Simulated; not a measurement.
Basis-set extrapolation for `C/C=C(/C)O` (PBE0-D4/def2-TZVP geometry, frozen core, the Gaussian-basis code of the program). Multiplicity 1, RHF reference.

```csv
,def2-TZVPP,def2-QZVPP
HF,-231.068199,-231.078978
MP2 correlation,-0.917303,-0.979536
CCSD(T) correlation,-0.996574,not run
```

Energies in hartree. Use E(X) = E(∞) + A·exp(−7.88·√X) for Hartree–Fock and E(X) = E(∞) + B·X^(−2.97) for correlation, with X = 3 and 4, and add CCSD(T) minus MP2 of the smaller set to the MP2 limit.

**Question.** What is the CCSD(T) energy at the basis-set limit?

**Answer.** HF limit: -231.078978 + (-0.010779) × 0.13774 = -231.08046. MP2 limit: -0.979536 + (-0.062233) × 0.74074 = -1.02563. Higher-order term: -0.996574 − (-0.917303) = -0.07927. Total: -232.18536 hartree, 316.6 kJ/mol below CCSD(T)/def2-TZVPP.

Wall times of runs on this molecule (13 atoms): PBE0-D4/def2-TZVPP single point, 2.5 s; PBE0-D4/def2-TZVP vibrational analysis, 2.8 min. They ran on 4 threads of Intel Xeon Platinum 8375C. The hosts were shared with other jobs. The program was a development build.
